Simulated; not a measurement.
Geometry (Å), basis cc-pVQZ:
```xyz
6

C      0.00327     0.02138     0.11258
C      0.09532     0.42175     1.31948
C     -0.04989    -0.27326    -1.20304
H     -0.15282    -0.23863     2.15258
H      0.80620    -0.68175    -1.73348
H     -0.94564    -0.09885    -1.79324
```

Output of a run of the program:

```
Functional definition: HF
integrals: 0.19 GiB planned
279 factors; integrals over basis functions are off by at most 3.9e0 eV
mean field: 0.49 GiB planned
mean field evaluation 1: about -3135.1372 eV, gradient 2.1e1 eV
mean field evaluation 2: about -3136.4643 eV, gradient 1.0e1 eV
mean field evaluation 4: about -3136.7889 eV, gradient 1.0e0 eV
mean field evaluation 8: about -3136.7999 eV, gradient 2.9e-6 eV
mean field -3136.79986699 eV, -115.2752689127 hartree, gradient 2.9e-6 eV, S^2 0.000000; 0 other end points of the search recorded, 0 dependent functions left out
3 core orbitals not correlated
561 factors; their error is unknown
reference -3136.79986699 eV, -115.2752689127 hartree; 8, 8 occupied and 244, 244 virtual orbitals, 561 factors
second order -14.20649076 eV of doubles, -0.00000000 eV of singles
Total energy: -3151.00635775 eV, -115.7973478185 hartree
```

Question: Write an input that produces this run.

Answer: One answer among several that fit: 
```yaml
crystal:
  periodic: [false, false, false]
  atoms:
    - {symbol: C, position_ang: [0.00327342, 0.02137882, 0.11257968]}
    - {symbol: C, position_ang: [0.09532447, 0.42175209, 1.31948097]}
    - {symbol: C, position_ang: [-0.04988734, -0.27325839, -1.20303702]}
    - {symbol: H, position_ang: [-0.15282464, -0.23863109, 2.15258061]}
    - {symbol: H, position_ang: [0.80620451, -0.68175225, -1.73348371]}
    - {symbol: H, position_ang: [-0.94564319, -0.09885182, -1.79323865]}
basis:
  gaussian:
    orbitals: cc-pVQZ
    fitting: {mean_field: def2-universal-jkfit, correlation: cc-pVQZ-RIFIT.json}
total_charge: -1
magnetization: {spin_polarized: false}
correlation: {method: mp2, electrons: outside_noble_gas}
``` A basis named .json is the Basis Set Exchange file of that set.

Keys are those of the program.
